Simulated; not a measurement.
## Molecular dynamics of F2H2Si

Input:

```yaml
crystal:
  periodic: [false, false, false]
  atoms:
    - { symbol: Si, position_ang: [-0.022177, -0.035602, 0.03431] }
    - { symbol: H, position_ang: [-0.042683, 0.082645, 1.527044] }
    - { symbol: F, position_ang: [1.511872, 0.014433, -0.54545] }
    - { symbol: F, position_ang: [-0.738942, 1.313159, -0.542194] }
    - { symbol: H, position_ang: [-0.658586, -1.206095, -0.66665] }
basis:
  gaussian: { orbitals: def2-SVP }
hamiltonian:
  xc: pbe
md:
  timestep: 0.5
  n_steps: 250
  ensemble: nvt_langevin
  temperature: 300.0
  initial_velocities: maxwell_boltzmann
  seed: 599007
  friction: 0.01
  temperature_schedule:
    - { n_steps: 62, end_temperature: 300.0 }
    - { n_steps: 188, end_temperature: 900.0 }
```

Command:

```bash
$ dft run input.yaml --threads 1 --pin off --max-ram 2048MiB --backend cpu --events-out ev --progress --plain --runs-dir out
```

It goes on from the last frame of an earlier run, with new velocities.

Output, in part (one step line in 3, the closing report, with atoms numbered from 0):

```
md step     0: t =     0.00 fs  T =   240.0 K (target 300.0 K)  F+E_penalty+E_count = -13330.57308050 eV  E_kin = 0.155112 eV  (21 SCF iters)
md step     3: t =     1.50 fs  T =   191.7 K (target 300.0 K)  F+E_penalty+E_count = -13330.53982974 eV  E_kin = 0.123884 eV  (27 SCF iters)
md step     6: t =     3.00 fs  T =   136.4 K (target 300.0 K)  F+E_penalty+E_count = -13330.50192696 eV  E_kin = 0.088166 eV  (27 SCF iters)
md step     9: t =     4.50 fs  T =   157.0 K (target 300.0 K)  F+E_penalty+E_count = -13330.50131518 eV  E_kin = 0.101486 eV  (27 SCF iters)
md step    12: t =     6.00 fs  T =   222.1 K (target 300.0 K)  F+E_penalty+E_count = -13330.52647699 eV  E_kin = 0.143549 eV  (26 SCF iters)
md step    15: t =     7.50 fs  T =   251.4 K (target 300.0 K)  F+E_penalty+E_count = -13330.53430008 eV  E_kin = 0.162466 eV  (26 SCF iters)
md step    18: t =     9.00 fs  T =   221.8 K (target 300.0 K)  F+E_penalty+E_count = -13330.49118474 eV  E_kin = 0.143327 eV  (27 SCF iters)
md step    21: t =    10.50 fs  T =   150.3 K (target 300.0 K)  F+E_penalty+E_count = -13330.44207215 eV  E_kin = 0.097171 eV  (27 SCF iters)
md step    24: t =    12.00 fs  T =   173.7 K (target 300.0 K)  F+E_penalty+E_count = -13330.45116212 eV  E_kin = 0.112251 eV  (27 SCF iters)
md step    27: t =    13.50 fs  T =   249.8 K (target 300.0 K)  F+E_penalty+E_count = -13330.48860187 eV  E_kin = 0.161433 eV  (27 SCF iters)
md step    30: t =    15.00 fs  T =   266.7 K (target 300.0 K)  F+E_penalty+E_count = -13330.48574944 eV  E_kin = 0.172379 eV  (26 SCF iters)
md step    33: t =    16.50 fs  T =   207.0 K (target 300.0 K)  F+E_penalty+E_count = -13330.46022976 eV  E_kin = 0.133771 eV  (23 SCF iters)
md step    36: t =    18.00 fs  T =   175.2 K (target 300.0 K)  F+E_penalty+E_count = -13330.45673871 eV  E_kin = 0.113201 eV  (28 SCF iters)
md step    39: t =    19.50 fs  T =   233.0 K (target 300.0 K)  F+E_penalty+E_count = -13330.49010941 eV  E_kin = 0.150579 eV  (27 SCF iters)
md step    42: t =    21.00 fs  T =   267.8 K (target 300.0 K)  F+E_penalty+E_count = -13330.53346372 eV  E_kin = 0.173102 eV  (27 SCF iters)
md step    45: t =    22.50 fs  T =   271.6 K (target 300.0 K)  F+E_penalty+E_count = -13330.54631672 eV  E_kin = 0.175564 eV  (26 SCF iters)
md step    48: t =    24.00 fs  T =   186.9 K (target 300.0 K)  F+E_penalty+E_count = -13330.52133191 eV  E_kin = 0.120810 eV  (26 SCF iters)
md step    51: t =    25.50 fs  T =   179.0 K (target 300.0 K)  F+E_penalty+E_count = -13330.50395634 eV  E_kin = 0.115704 eV  (22 SCF iters)
md step    54: t =    27.00 fs  T =   234.8 K (target 300.0 K)  F+E_penalty+E_count = -13330.51347941 eV  E_kin = 0.151741 eV  (27 SCF iters)
md step    57: t =    28.50 fs  T =   271.1 K (target 300.0 K)  F+E_penalty+E_count = -13330.51922132 eV  E_kin = 0.175181 eV  (27 SCF iters)
md step    60: t =    30.00 fs  T =   240.5 K (target 300.0 K)  F+E_penalty+E_count = -13330.50230861 eV  E_kin = 0.155458 eV  (26 SCF iters)
md step    63: t =    31.50 fs  T =   180.8 K (target 301.6 K)  F+E_penalty+E_count = -13330.47173308 eV  E_kin = 0.116877 eV  (27 SCF iters)
md step    66: t =    33.00 fs  T =   189.4 K (target 311.2 K)  F+E_penalty+E_count = -13330.46006718 eV  E_kin = 0.122429 eV  (27 SCF iters)
md step    69: t =    34.50 fs  T =   243.4 K (target 320.7 K)  F+E_penalty+E_count = -13330.47920988 eV  E_kin = 0.157313 eV  (27 SCF iters)
md step    72: t =    36.00 fs  T =   297.2 K (target 330.3 K)  F+E_penalty+E_count = -13330.51707884 eV  E_kin = 0.192053 eV  (26 SCF iters)
md step    75: t =    37.50 fs  T =   358.5 K (target 339.9 K)  F+E_penalty+E_count = -13330.52180996 eV  E_kin = 0.231669 eV  (27 SCF iters)
md step    78: t =    39.00 fs  T =   293.5 K (target 349.5 K)  F+E_penalty+E_count = -13330.47389677 eV  E_kin = 0.189706 eV  (27 SCF iters)
md step    81: t =    40.50 fs  T =   214.0 K (target 359.0 K)  F+E_penalty+E_count = -13330.43731210 eV  E_kin = 0.138309 eV  (27 SCF iters)
md step    84: t =    42.00 fs  T =   290.2 K (target 368.6 K)  F+E_penalty+E_count = -13330.47914047 eV  E_kin = 0.187551 eV  (26 SCF iters)
md step    87: t =    43.50 fs  T =   354.2 K (target 378.2 K)  F+E_penalty+E_count = -13330.52667880 eV  E_kin = 0.228905 eV  (26 SCF iters)
md step    90: t =    45.00 fs  T =   283.8 K (target 387.8 K)  F+E_penalty+E_count = -13330.51085488 eV  E_kin = 0.183400 eV  (26 SCF iters)
md step    93: t =    46.50 fs  T =   243.6 K (target 397.3 K)  F+E_penalty+E_count = -13330.46665417 eV  E_kin = 0.157441 eV  (26 SCF iters)
md step    96: t =    48.00 fs  T =   172.8 K (target 406.9 K)  F+E_penalty+E_count = -13330.43735285 eV  E_kin = 0.111663 eV  (28 SCF iters)
md step    99: t =    49.50 fs  T =   187.5 K (target 416.5 K)  F+E_penalty+E_count = -13330.44729837 eV  E_kin = 0.121190 eV  (28 SCF iters)
md step   102: t =    51.00 fs  T =   224.7 K (target 426.1 K)  F+E_penalty+E_count = -13330.47581429 eV  E_kin = 0.145204 eV  (27 SCF iters)
md step   105: t =    52.50 fs  T =   282.4 K (target 435.6 K)  F+E_penalty+E_count = -13330.48878798 eV  E_kin = 0.182541 eV  (27 SCF iters)
md step   108: t =    54.00 fs  T =   247.2 K (target 445.2 K)  F+E_penalty+E_count = -13330.46988221 eV  E_kin = 0.159787 eV  (26 SCF iters)
md step   111: t =    55.50 fs  T =   222.2 K (target 454.8 K)  F+E_penalty+E_count = -13330.45299313 eV  E_kin = 0.143604 eV  (26 SCF iters)
md step   114: t =    57.00 fs  T =   233.9 K (target 464.4 K)  F+E_penalty+E_count = -13330.47589456 eV  E_kin = 0.151169 eV  (27 SCF iters)
md step   117: t =    58.50 fs  T =   305.0 K (target 473.9 K)  F+E_penalty+E_count = -13330.50679768 eV  E_kin = 0.197133 eV  (27 SCF iters)
md step   120: t =    60.00 fs  T =   278.1 K (target 483.5 K)  F+E_penalty+E_count = -13330.49987396 eV  E_kin = 0.179716 eV  (27 SCF iters)
md step   123: t =    61.50 fs  T =   218.5 K (target 493.1 K)  F+E_penalty+E_count = -13330.48381251 eV  E_kin = 0.141220 eV  (27 SCF iters)
md step   126: t =    63.00 fs  T =   243.4 K (target 502.7 K)  F+E_penalty+E_count = -13330.49763555 eV  E_kin = 0.157299 eV  (27 SCF iters)
md step   129: t =    64.50 fs  T =   283.6 K (target 512.2 K)  F+E_penalty+E_count = -13330.53211329 eV  E_kin = 0.183274 eV  (25 SCF iters)
md step   132: t =    66.00 fs  T =   347.3 K (target 521.8 K)  F+E_penalty+E_count = -13330.54284348 eV  E_kin = 0.224444 eV  (26 SCF iters)
md step   135: t =    67.50 fs  T =   244.7 K (target 531.4 K)  F+E_penalty+E_count = -13330.50974156 eV  E_kin = 0.158158 eV  (26 SCF iters)
md step   138: t =    69.00 fs  T =   206.5 K (target 541.0 K)  F+E_penalty+E_count = -13330.46793888 eV  E_kin = 0.133474 eV  (26 SCF iters)
md step   141: t =    70.50 fs  T =   160.1 K (target 550.5 K)  F+E_penalty+E_count = -13330.44443254 eV  E_kin = 0.103485 eV  (27 SCF iters)
md step   144: t =    72.00 fs  T =   161.0 K (target 560.1 K)  F+E_penalty+E_count = -13330.45335352 eV  E_kin = 0.104081 eV  (27 SCF iters)
md step   147: t =    73.50 fs  T =   148.1 K (target 569.7 K)  F+E_penalty+E_count = -13330.46661119 eV  E_kin = 0.095691 eV  (27 SCF iters)
md step   150: t =    75.00 fs  T =   168.1 K (target 579.3 K)  F+E_penalty+E_count = -13330.46222577 eV  E_kin = 0.108659 eV  (27 SCF iters)
md step   153: t =    76.50 fs  T =   186.3 K (target 588.8 K)  F+E_penalty+E_count = -13330.45240421 eV  E_kin = 0.120383 eV  (26 SCF iters)
md step   156: t =    78.00 fs  T =   182.4 K (target 598.4 K)  F+E_penalty+E_count = -13330.46843773 eV  E_kin = 0.117863 eV  (22 SCF iters)
md step   159: t =    79.50 fs  T =   195.4 K (target 608.0 K)  F+E_penalty+E_count = -13330.50721368 eV  E_kin = 0.126319 eV  (27 SCF iters)
md step   162: t =    81.00 fs  T =   297.9 K (target 617.6 K)  F+E_penalty+E_count = -13330.55178035 eV  E_kin = 0.192565 eV  (27 SCF iters)
md step   165: t =    82.50 fs  T =   331.9 K (target 627.1 K)  F+E_penalty+E_count = -13330.57128037 eV  E_kin = 0.214538 eV  (27 SCF iters)
md step   168: t =    84.00 fs  T =   350.3 K (target 636.7 K)  F+E_penalty+E_count = -13330.55743104 eV  E_kin = 0.226405 eV  (26 SCF iters)
md step   171: t =    85.50 fs  T =   313.3 K (target 646.3 K)  F+E_penalty+E_count = -13330.54280552 eV  E_kin = 0.202472 eV  (26 SCF iters)
md step   174: t =    87.00 fs  T =   334.7 K (target 655.9 K)  F+E_penalty+E_count = -13330.55285452 eV  E_kin = 0.216288 eV  (26 SCF iters)
md step   177: t =    88.50 fs  T =   373.8 K (target 665.4 K)  F+E_penalty+E_count = -13330.54804309 eV  E_kin = 0.241584 eV  (25 SCF iters)
md step   180: t =    90.00 fs  T =   361.9 K (target 675.0 K)  F+E_penalty+E_count = -13330.51059103 eV  E_kin = 0.233911 eV  (26 SCF iters)
md step   183: t =    91.50 fs  T =   380.8 K (target 684.6 K)  F+E_penalty+E_count = -13330.46914953 eV  E_kin = 0.246138 eV  (26 SCF iters)
md step   186: t =    93.00 fs  T =   410.0 K (target 694.1 K)  F+E_penalty+E_count = -13330.45352896 eV  E_kin = 0.264956 eV  (26 SCF iters)
md step   189: t =    94.50 fs  T =   390.7 K (target 703.7 K)  F+E_penalty+E_count = -13330.44558313 eV  E_kin = 0.252516 eV  (27 SCF iters)
md step   192: t =    96.00 fs  T =   309.7 K (target 713.3 K)  F+E_penalty+E_count = -13330.43545736 eV  E_kin = 0.200173 eV  (27 SCF iters)
md step   195: t =    97.50 fs  T =   341.5 K (target 722.9 K)  F+E_penalty+E_count = -13330.42522482 eV  E_kin = 0.220693 eV  (26 SCF iters)
md step   198: t =    99.00 fs  T =   309.8 K (target 732.4 K)  F+E_penalty+E_count = -13330.41850412 eV  E_kin = 0.200224 eV  (26 SCF iters)
md step   201: t =   100.50 fs  T =   423.7 K (target 742.0 K)  F+E_penalty+E_count = -13330.44690374 eV  E_kin = 0.273850 eV  (26 SCF iters)
md step   204: t =   102.00 fs  T =   402.6 K (target 751.6 K)  F+E_penalty+E_count = -13330.48013071 eV  E_kin = 0.260188 eV  (26 SCF iters)
md step   207: t =   103.50 fs  T =   524.3 K (target 761.2 K)  F+E_penalty+E_count = -13330.49283466 eV  E_kin = 0.338884 eV  (25 SCF iters)
md step   210: t =   105.00 fs  T =   505.2 K (target 770.7 K)  F+E_penalty+E_count = -13330.48032489 eV  E_kin = 0.326528 eV  (27 SCF iters)
md step   213: t =   106.50 fs  T =   429.8 K (target 780.3 K)  F+E_penalty+E_count = -13330.48540097 eV  E_kin = 0.277800 eV  (27 SCF iters)
md step   216: t =   108.00 fs  T =   528.8 K (target 789.9 K)  F+E_penalty+E_count = -13330.51348012 eV  E_kin = 0.341760 eV  (25 SCF iters)
md step   219: t =   109.50 fs  T =   614.5 K (target 799.5 K)  F+E_penalty+E_count = -13330.52236486 eV  E_kin = 0.397175 eV  (25 SCF iters)
md step   222: t =   111.00 fs  T =   632.0 K (target 809.0 K)  F+E_penalty+E_count = -13330.47586095 eV  E_kin = 0.408435 eV  (27 SCF iters)
md step   225: t =   112.50 fs  T =   500.3 K (target 818.6 K)  F+E_penalty+E_count = -13330.41736302 eV  E_kin = 0.323315 eV  (27 SCF iters)
md step   228: t =   114.00 fs  T =   523.8 K (target 828.2 K)  F+E_penalty+E_count = -13330.39834696 eV  E_kin = 0.338525 eV  (27 SCF iters)
md step   231: t =   115.50 fs  T =   524.9 K (target 837.8 K)  F+E_penalty+E_count = -13330.43150775 eV  E_kin = 0.339227 eV  (27 SCF iters)
md step   234: t =   117.00 fs  T =   472.9 K (target 847.3 K)  F+E_penalty+E_count = -13330.43658802 eV  E_kin = 0.305658 eV  (26 SCF iters)
md step   237: t =   118.50 fs  T =   408.8 K (target 856.9 K)  F+E_penalty+E_count = -13330.43301386 eV  E_kin = 0.264220 eV  (27 SCF iters)
md step   240: t =   120.00 fs  T =   441.2 K (target 866.5 K)  F+E_penalty+E_count = -13330.43863996 eV  E_kin = 0.285147 eV  (27 SCF iters)
md step   243: t =   121.50 fs  T =   517.6 K (target 876.1 K)  F+E_penalty+E_count = -13330.46716734 eV  E_kin = 0.334551 eV  (23 SCF iters)
md step   246: t =   123.00 fs  T =   567.1 K (target 885.6 K)  F+E_penalty+E_count = -13330.50849967 eV  E_kin = 0.366511 eV  (27 SCF iters)
md step   249: t =   124.50 fs  T =   689.0 K (target 895.2 K)  F+E_penalty+E_count = -13330.53542744 eV  E_kin = 0.445310 eV  (27 SCF iters)
md step   250: t =   125.00 fs  T =   664.7 K (target 898.4 K)  F+E_penalty+E_count = -13330.53835019 eV  E_kin = 0.429574 eV  (23 SCF iters)
Total energy: -13330.53837530 eV, -489.8882495288 hartree
Atom 0 at     0.188117    -0.062296    -0.033142 Å, force    -0.767779    -1.125787     0.186597 eV/Å
Atom 1 at     0.806094     0.238406     1.266221 Å, force     0.001271     0.242247     0.457264 eV/Å
Atom 2 at     1.432434    -0.123503    -1.058465 Å, force     0.216344    -0.211420    -0.452759 eV/Å
Atom 3 at    -0.815294     1.093042    -0.548233 Å, force    -0.162765     0.421204    -0.029912 eV/Å
Atom 4 at    -0.680844    -1.353551     0.002791 Å, force     0.712928     0.673756    -0.161190 eV/Å
Dipole moment:    -0.024242    -0.149893     0.229815 e Å
```

All steps were run. The schedule's set-point averaged 701 K over the second half and the system 376 K, so it lags behind the ramp. A run of 0.12 ps of so small a system gives no equilibrium averages.

The same pairs are bonded in the first frame and the last. Pairs count as bonded within 1.25 times the sum of covalent radii (0.12 Å more for H–H).

Last frame:

```xyz
5
Properties=species:S:1:pos:R:3
Si 0.188 -0.062 -0.033
H 0.806 0.238 1.266
F 1.432 -0.123 -1.058
F -0.815 1.093 -0.548
H -0.681 -1.354 0.003
```

Run time: 3.6 min on 1 thread of Arm Neoverse V2 (shared host), peak memory 0.09 GiB.
